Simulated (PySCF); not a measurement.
# doublet NH−: levels of theory compared

We compute a comparison of 4 runs (U-r2SCAN/aug-cc-pVTZ, UBLYP/aug-cc-pVTZ, UTPSS/aug-cc-pVTZ, UCCSD(T)/aug-cc-pVTZ) of doublet NH−. 

The calculation is run with PySCF 2.14.0.

3 further runs of the same task are left out: 3 set aside as unsound or not needed. Runs told in other sessions of the task aren't counted.

## 1. The structure to begin with

The species is NH− (2 atoms), meant as a doublet with charge -1. As SMILES of the parent species, `[NH]`. The bond length is the one measured for the parent species. That shape belongs to the parent species and isn't relaxed for this state.

Bond lengths: N1–H2 1.036 Å.

## 2. The energy at U-r2SCAN/aug-cc-pVTZ (run 1)

run.py reads:

```python
from pyscf import gto, dft

mol = gto.M(
    atom='''
N      0.000000     0.000000     0.000000
H      0.000000     0.000000     1.958153
''',
    basis='aug-cc-pvtz',
    charge=-1,
    unit='bohr',
    verbose=4,
    max_memory=1860,
    spin=1,
)

myscf = dft.UKS(mol, xc='r2scan')
myscf.grids.level = 5
myscf.conv_tol = 1e-10
myscf.kernel()
if not myscf.converged:
    myscf = myscf.newton().run(myscf.mo_coeff, myscf.mo_occ)

e_final = myscf.e_tot
print('E = %.10f Eh' % e_final)
```

The run is started by

```bash
$ OMP_NUM_THREADS=1 python run.py
```

Log:

```text
PySCF version 2.14.0

[INPUT] num. atoms = 2
[INPUT] num. electrons = 9
[INPUT] charge = -1
[INPUT] spin (= nelec alpha-beta = 2S) = 1
[INPUT] symmetry False subgroup None
[INPUT] Mole.unit = bohr
[INPUT] Symbol           X                Y                Z      unit          X                Y                Z       unit  Magmom
[INPUT]  1 N      0.000000000000   0.000000000000   0.000000000000 AA    0.000000000000   0.000000000000   0.000000000000 Bohr   0.0
[INPUT]  2 H      0.000000000000   0.000000000000   1.036209943095 AA    0.000000000000   0.000000000000   1.958153000000 Bohr   0.0

nuclear repulsion = 3.57479727069335
number of shells = 22
number of NR pGTOs = 83
number of NR cGTOs = 69
basis = aug-cc-pvtz
ecp = {}

[... 36 lines left out ...]
WARN: beta  nocc = 4  HOMO -0.234690831192108 >= LUMO -0.234690831192084
[... 1 line left out ...]
WARN: HOMO -0.234690831192091 >= LUMO -0.234690831192084
[... 114 lines left out ...]
converged SCF energy = -55.2253839133974  <S^2> = 0.76317655  2S+1 = 2.0131334
E = -55.2253839134 Eh
```

It took 26 s on 1 thread of Arm Neoverse V1, shared host; peak memory 0.36 GiB.

## 3. A single-point energy at UBLYP/aug-cc-pVTZ (run 2)

job.py reads:

```python
from pyscf import gto, dft

mol = gto.Mole()
mol.atom = [
    ('N', (0.000000, 0.000000, 0.000000)),
    ('H', (0.000000, 0.000000, 1.036210)),
]
mol.verbose = 4
mol.spin = 1
mol.max_memory = 1860
mol.basis = 'aug-cc-pvtz'
mol.charge = -1
mol.build()

mf = dft.UKS(mol)
mf.xc = 'blyp'
mf.conv_tol = 1e-10
mf.grids.level = 5
mf.kernel()
if not mf.converged:
    mf = mf.newton().run(mf.mo_coeff, mf.mo_occ)

e_final = mf.e_tot
print('E(%s) = %.9f' % ('BLYP', e_final))
```

The run is started by

```bash
$ OMP_NUM_THREADS=1 python job.py
```

Log:

```text
PySCF version 2.14.0

[INPUT] num. atoms = 2
[INPUT] num. electrons = 9
[INPUT] charge = -1
[INPUT] spin (= nelec alpha-beta = 2S) = 1
[INPUT] symmetry False subgroup None
[INPUT] Mole.unit = angstrom
[INPUT] Symbol           X                Y                Z      unit          X                Y                Z       unit  Magmom
[INPUT]  1 N      0.000000000000   0.000000000000   0.000000000000 AA    0.000000000000   0.000000000000   0.000000000000 Bohr   0.0
[INPUT]  2 H      0.000000000000   0.000000000000   1.036210000000 AA    0.000000000000   0.000000000000   1.958153107536 Bohr   0.0

nuclear repulsion = 3.57479707437682
number of shells = 22
number of NR pGTOs = 83
number of NR cGTOs = 69
basis = aug-cc-pvtz
ecp = {}

[... 35 lines left out ...]
WARN: beta  nocc = 4  HOMO -0.226777441053483 >= LUMO -0.226777441053459
[... 1 line left out ...]
WARN: HOMO -0.226777441053456 >= LUMO -0.226777441053459
[... 46 lines left out ...]
converged SCF energy = -55.249542116562  <S^2> = 0.7567797  2S+1 = 2.0067682
E(BLYP) = -55.249542117
```

Run time: 5.1 s. Hardware: 1 thread of Arm Neoverse V1, shared host; peak memory 0.32 GiB.

Run 3 isn't shown in full; the table further down has it.

## 4. The energy at UCCSD(T)/aug-cc-pVTZ (run 4)

input.py reads:

```python
from pyscf import gto, cc

mol = gto.Mole()
mol.atom = '''
N      0.000000     0.000000     0.000000
H      0.000000     0.000000     1.958153
'''
mol.basis = 'aug-cc-pvtz'
mol.unit = 'bohr'
mol.charge = -1
mol.verbose = 4
mol.spin = 1
mol.max_memory = 1860
mol.build()

myscf = mol.UHF()
myscf.conv_tol = 1e-10
myscf.kernel()
if not myscf.converged:
    myscf = myscf.newton().run(myscf.mo_coeff, myscf.mo_occ)

mycc = cc.CCSD(myscf, frozen=1)
mycc.kernel()
e_t = mycc.ccsd_t()
e_final = mycc.e_tot + e_t
print('E = %.10f Eh' % e_final)
```

The run is started by

```bash
$ OMP_NUM_THREADS=1 python input.py
```

Log:

```text
PySCF version 2.14.0

[INPUT] num. atoms = 2
[INPUT] num. electrons = 9
[INPUT] charge = -1
[INPUT] spin (= nelec alpha-beta = 2S) = 1
[INPUT] symmetry False subgroup None
[INPUT] Mole.unit = bohr
[INPUT] Symbol           X                Y                Z      unit          X                Y                Z       unit  Magmom
[INPUT]  1 N      0.000000000000   0.000000000000   0.000000000000 AA    0.000000000000   0.000000000000   0.000000000000 Bohr   0.0
[INPUT]  2 H      0.000000000000   0.000000000000   1.036209943095 AA    0.000000000000   0.000000000000   1.958153000000 Bohr   0.0

nuclear repulsion = 3.57479727069335
number of shells = 22
number of NR pGTOs = 83
number of NR cGTOs = 69
basis = aug-cc-pvtz
ecp = {}

[... 19 lines left out ...]
WARN: beta  nocc = 4  HOMO -0.20134831330462 >= LUMO -0.201348313304598
[... 62 lines left out ...]
converged SCF energy = -54.9287388093135  <S^2> = 0.8108471  2S+1 = 2.0599486
[... 12 lines left out ...]
Init t2, MP2 energy = -0.202792087890126
[... 18 lines left out ...]
UCCSD converged
[... 2 lines left out ...]
E = -55.1536299147 Eh
```

It took 15 s on 1 thread of Arm Neoverse V1, shared host; peak memory 1.1 GiB.

## 5. Overview of the runs

| run | level | integration grid | frozen core orbitals | energy (Eh) | HOMO energy (eV) | LUMO energy (eV) | ⟨S²⟩ | wall time |
| --- | --- | --- | --- | --- | --- | --- | --- | --- |
| 1 | U-r2SCAN/aug-cc-pVTZ | 5 | – | -55.225384 | 2.80 | 3.79 | 0.763 | 26 s |
| 2 | UBLYP/aug-cc-pVTZ | 5 | – | -55.249542 | 2.92 | 3.39 | 0.757 | 5.1 s |
| 3 | UTPSS/aug-cc-pVTZ | 5 | – | -55.265349 | 2.93 | 3.49 | 0.757 | 12 s |
| 4 | UCCSD(T)/aug-cc-pVTZ | – | 1 | -55.153630 | -0.10 | 4.52 | 0.811 | 15 s |

## 6. Summary of results

```
                                                         quantity         value
                                              run 4: total energy  -55.15363 Eh
run 4: HOMO energy (Hartree–Fock orbitals) (highest over α and β)      -0.10 eV
 run 4: LUMO energy (Hartree–Fock orbitals) (lowest over α and β)       4.52 eV
                run 4: correlation energy (1 core orbital frozen)    -224.9 mEh
                                            run 4: (T) correction     -9.33 mEh
                         run 4: ⟨S²⟩ of the reference determinant         0.811
                                             run 4: T1 diagnostic         0.031
```

What this shows: Totals of different functionals can't be ranked against each other. In runs 1, 2, 3 the HOMO lies above zero, from self-interaction, a short basis or an electron that isn't bound. All runs together took 59 s, the longest 26 s.
